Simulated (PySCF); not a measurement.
[Mn(CN)4]2-, C4MnN4 (charge -2 and sextet state).
Geometry (PBE0-D3(BJ)/def2-SVP, Å), atoms numbered from 1 in this order:
```
atom  x, y, z in Å
N1    -0.0924   -3.2245   -0.9203
C2    -0.0525   -2.1007   -0.5994
Mn3    0.0277   -0.0049   -0.0044
C4    -1.9319    0.6144    0.7268
N5    -2.9846    0.9477    1.1117
C6     0.5552    1.2139   -1.7331
N7     0.8307    1.8667   -2.6634
C8     1.5093    0.2492    1.5766
N9     2.2984    0.3809    2.4296
```

The species is [Mn(CN)4]2-, `N#[C-]->[Mn+2](<-[C-]#N)(<-[C-]#N)<-[C-]#N` [sextet] (charge -2).

The calculation used PySCF 2.14.0, UKS PBE0, IGLO-III on C N, def2-TZVP with uncontracted s and p shells and three added tight s functions on Mn, non-relativistic, mean-field spin-orbit, GIAO. Spin–spin part from the singly occupied natural orbitals, spin–orbit part to second order with van Wüllen's prefactor; DFT values of D for metal centres are rough and can miss the sign. Whether so highly charged an anion holds all its electrons in the gas phase wasn't checked; a finite basis holds them in any case. No counter-ion or solvent screens the charge of this multiply charged ion. The geometry's basis has no diffuse functions, a weakness for an anion. Stability of the SCF solution: not tested.

(1) Give D and E of this S = 5/2 state, with their spin–spin and spin–orbit parts.

(2) Express D in other units.

(3) How are the Ms levels ordered at zero field if E is neglected?

(4) In the same approximation, how are the levels filled at 1.5 K?

Answers

(1) D = +0.0026 cm⁻¹ and E = +0.0007 cm⁻¹, with E given the sign of D (E/D = 0.27; 0 is axial, 1/3 the rhombic limit). Diagonalised alone, the spin–spin tensor gives D = +0.0008, E = +0.0002 and the spin–orbit tensor D = +0.0019, E = +0.0006 cm⁻¹; in size the spin–orbit D is 2.4 times the other. The largest Mulliken spin populations are on Mn3 (+4.99), N7 (+0.07), N1 (+0.07) and N9 (+0.07). Mn3 is the only atom above +0.15.

(2) D = +0.077 GHz = +2.7 mT (with g_iso = 2.0014) = +0.0037 K = +0.3 μeV.

(3) E(Ms) = D[Ms² − S(S+1)/3], so Ms = ±1/2 at -0.0068, Ms = ±3/2 at -0.0017, Ms = ±5/2 at +0.0085 cm⁻¹; the smallest |Ms| lies lowest because D is positive. The number of unpaired electrons is odd, so each pair stays degenerate at zero field (Kramers) whatever E is. With E/D = 0.27 the neglect of E is crude here.

(4) kT = 1.04 cm⁻¹; counting both members of each ± pair, |Ms| = 1/2 holds 33.6 %, |Ms| = 3/2 holds 33.4 %, |Ms| = 5/2 holds 33.1 %.

Natural occupations around the open shell: 1.998, 1.000, 1.000, 1.000, 1.000, 1.000, 0.002. The unrestricted determinant has ⟨S²⟩ = 8.7659 (exact 8.7500), so spin contamination is small.

The run took 9.4 min wall (with the writing of density and orbital grids) on one thread, AMD EPYC 9R45 (x86_64), shared host, and the process peaked at 1.1 GiB of memory.
